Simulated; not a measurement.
Results of r²SCAN (PAW) for cubic perovskite KTaO3.

Settings: plane-wave cutoff 600 eV, 6×6×6 k mesh, finite displacements, scalar-relativistic PAW data made under PBE.

Computed at the level's own relaxed cell.

Harmonic phonon frequencies (cm⁻¹; i marks an imaginary mode; at Γ without the LO shift):

```json
[
 {"q point": "Γ", "frequencies": "38i 38i 38i 0 0 0 191 191 191 271 271 271 530 530 530"}
]
```

Imaginary modes appear, so the structure is dynamically unstable at this level.

Note: the relaxation could not lower the start's symmetry, so the cell can be a saddle point above a distorted one; the run finds an imaginary mode (38i cm⁻¹), so the cell is a saddle point at this level.

The program is an electronic-structure code.
